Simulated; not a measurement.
Program: an electronic-structure code.

Input file:

```yaml
crystal:
  periodic: [false, false, false]
  atoms:
    - { symbol: B, position_ang: [0.0, 0.000423, -0.405007] }
    - { symbol: H, position_ang: [0.0, 0.000726, 0.806071] }
    - { symbol: H, position_ang: [1.048851, -0.000398, -1.010188] }
    - { symbol: H, position_ang: [-1.048851, -0.000398, -1.010187] }
    - { symbol: H, position_ang: [-1.0e-06, -0.000352, 4.269311] }
magnetization:
  spin_polarized: true
  initial_magnetization: 1
basis:
  gaussian: { orbitals: def2-SVP }
hamiltonian:
  xc: blyp
neb:
  order_check: false
  images: 2
  f_tol: 0.05
  max_iterations: 8
  climbing: false
  final_atoms:
    - { symbol: B, position_ang: [-9.0e-08, -9.896e-05, -0.747039] }
    - { symbol: H, position_ang: [-3.8e-07, 0.00015924, 2.57822899] }
    - { symbol: H, position_ang: [1.09325095, -0.00013907, -1.2636459] }
    - { symbol: H, position_ang: [-1.09325105, -0.00013907, -1.26364609] }
    - { symbol: H, position_ang: [-4.4e-07, 0.00021887, 3.34610199] }
  initial_path:
    images:
      - { positions_ang: [[0.0, 0.000423, -0.405007], [0.0, 0.000726, 0.806071], [1.048851, -0.000398, -1.010188], [-1.048851, -0.000398, -1.010187], [-1.0e-06, -0.000352, 4.269311]] }
      - { positions_ang: [[-1.1e-07, 0.00011989, -0.13500233], [-1.7e-07, 0.00027861, 1.22869033], [1.03661691, -0.00017763, -0.73339596], [-1.03661709, -0.00017763, -0.73339571], [-5.4e-07, -4.224e-05, 3.02310366]] }
      - { positions_ang: [[-1.4e-07, -5.41e-05, -0.249013], [-3.0e-07, 8.969e-05, 1.81940966], [1.0514169, -9.132e-05, -0.81788192], [-1.0514171, -9.132e-05, -0.81788207], [-3.6e-07, 0.00014805, 2.71536733]] }
      - { positions_ang: [[-9.0e-08, -9.896e-05, -0.747039], [-3.8e-07, 0.00015924, 2.57822899], [1.09325095, -0.00013907, -1.2636459], [-1.09325105, -0.00013907, -1.26364609], [-4.4e-07, 0.00021887, 3.34610199]] }
  spring: -5.0
```

Run as:

```bash
$ dft run input.yaml --threads 1 --pin off --max-ram 2048MiB --backend cpu --events-out ev --progress --plain --runs-dir out
```

Q: Does this input run?

A: The program refused the input.

```
Error: invalid value for `neb.spring`: must be finite and > 0; got -5 eV/Å²
```

The BLYP/def2-SVP path search behind this (5 atoms in its input) lasted 0.02 s of wall time on one thread of Arm Neoverse V2. The host was shared with other jobs. The program was a development build.
